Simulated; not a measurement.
Spinel ZnGa2O4 was calculated with r²SCAN+rVV10 (PAW).

Settings: plane-wave cutoff 560 eV, 8×8×8 k mesh, Fermi–Dirac smearing 0.01 eV, scalar-relativistic PAW data made under PBE.

Response to compression and expansion:

Shape and atoms are relaxed at each volume.

```
V (Å³/atom)  P (GPa)  direct gap at Γ (eV)  smallest gap on the k mesh (eV)
-----------  -------  --------------------  -------------------------------
9.826           9.05                 3.728                            3.539
10.031          4.28                 3.574                            3.389
10.236         -0.01                 3.424                            3.243
10.440         -3.83                 3.279                            3.101
10.645         -7.27                 3.139                            2.964
```

The fundamental gap (3.24 eV at the equilibrium volume, with added k points) lies elsewhere than Γ–Γ.

Note: the bulk modulus comes from volumes at which shape and atoms were relaxed.

Spin–orbit coupling is not included.
